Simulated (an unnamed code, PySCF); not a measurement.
System: tetramethylurea, C5H12N2O, charge 0, multiplicity 1. 
Geometry from a B3LYP-D3(BJ)/def2-TZVP (unnamed code) optimisation:
SMILES: CN(C)C(=O)N(C)C
```xyz
20

C      1.3146    -1.5952     0.0576
N      1.1551    -0.1742    -0.2070
C      2.3999     0.5719    -0.2500
C      0.0324     0.5245     0.2084
O      0.1024     1.6587     0.6591
N     -1.1747    -0.1446     0.0803
C     -2.3339     0.4967     0.6747
C     -1.4731    -0.9719    -1.0777
H      1.6632    -2.1279    -0.8318
H      2.0511    -1.7494     0.8547
H      0.3752    -2.0308     0.3823
H      2.2060     1.5888    -0.5778
H      2.8853     0.6167     0.7321
H      3.0789     0.0856    -0.9528
H     -3.0898    -0.2629     0.8824
H     -2.0471     0.9856     1.6008
H     -2.7700     1.2525     0.0107
H     -1.9136    -1.9277    -0.7798
H     -0.5724    -1.1640    -1.6518
H     -2.1875    -0.4596    -1.7325
```


Property: enthalpy of formation at 298 K (from the atomisation energy, B3LYP-D3(BJ)/def2-TZVP harmonic zero-point and thermal terms from PySCF, and the atoms' enthalpies of formation in the G2/97 table; no spin-orbit terms, and no core term in the frozen-core levels), in kcal/mol. Valence correlation only, unless marked. UHF or UKS for open shells. No spin-orbit coupling. Non-relativistic. The coupled-cluster limit lacks core correlation, which all-electron functionals hold. CBS marks a two-point X^-3 extrapolation of the correlation energy; Hartree-Fock from the larger set. [CCSD(T)-MP2]/basis is that difference in the basis named.

```tsv
level	program	enthalpy of formation at 298 K (kcal/mol)
HF/aug-cc-pVQZ	unnamed code	499.2
BLYP/def2-TZVPD	unnamed code	-33.7
r2SCAN/def2-TZVPD	unnamed code	-48.0
B3LYP/def2-TZVPD	unnamed code	-38.3
PBE0/STO-3G	unnamed code	-312.5
PBE0/def2-TZVPD	unnamed code	-54.6
BHLYP-D3(BJ)/def2-TZVPD	unnamed code + dftd3	6.4
HSE06-D3(BJ)/def2-TZVPD	unnamed code + dftd3	-63.8
CAM-B3LYP/def2-TZVPD	unnamed code	-54.5
LC-wPBE/def2-TZVPD	unnamed code	-50.0
MP2/6-31G	unnamed code	245.2
RI-MP2/CBS(aug-cc-pVTZ,aug-cc-pVQZ)	unnamed code	-77.5
RI-MP2/CBS(cc-pVTZ,cc-pVQZ)	unnamed code	-77.4
CCSD(T)/STO-3G	unnamed code	27.6
RI-MP2/CBS(cc-pVTZ,cc-pVQZ)+[CCSD(T)-MP2]/cc-pVTZ	unnamed code	-47.6
```
